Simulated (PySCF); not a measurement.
Computed with PySCF, delta-SCF UKS SCAN, pcX-2 on the ionised atom, pcseg-1 elsewhere, spin-free X2C. Geometries: PBE0-D3(BJ)/def2-SVP; isolated species, one conformer each. Values against the vacuum level.

Question: Rank by computed C 1s binding energy, lowest first.
A. C4 in `[H]/[N:1]=[CH:2]/[CH:3]=[CH:4]\[F:5]`
B. C6 in `[CH3:1][CH2:2][C:3](=[O:4])[O:5][CH3:6]`
C. C1 in `[CH3:1][CH:2]([CH3:3])[GeH:4]1[CH2:5][CH2:6][CH2:7]1`

Answer: C (290.44 eV), B (292.56 eV), A (293.19 eV).

The highest is bonded to F, C (double bond) and H, the lowest to C and 3 H; the range is 2.75 eV.

Question: Rank by computed O 1s binding energy, lowest first.
A. O4 in `[CH3:1][CH2:2][C:3](=[O:4])[O:5][CH3:6]`
B. Oxygen in `O=S=O`
C. Oxygen in `NC(=O)[SiH2][SiH3]`
D. Oxygen in `Cl[SiH2]O[SiH3]`

Answer: C (536.96 eV), A (537.63 eV), D (538.36 eV), B (539.64 eV).

The highest is bonded to S (double bond), the lowest to C (double bond); the range is 2.68 eV.

1 of these hole states is spin-contaminated (⟨S²⟩ 0.86, against 0.75; counted from 0.85) and less certain.

Timing: 6 timed runs behind this (inputs of 3 to 21 atoms) needed 1.6 to 92 s of wall time each (median 29 s), on one thread of AMD EPYC 9B45 (where recorded). Some hosts were shared with other jobs.
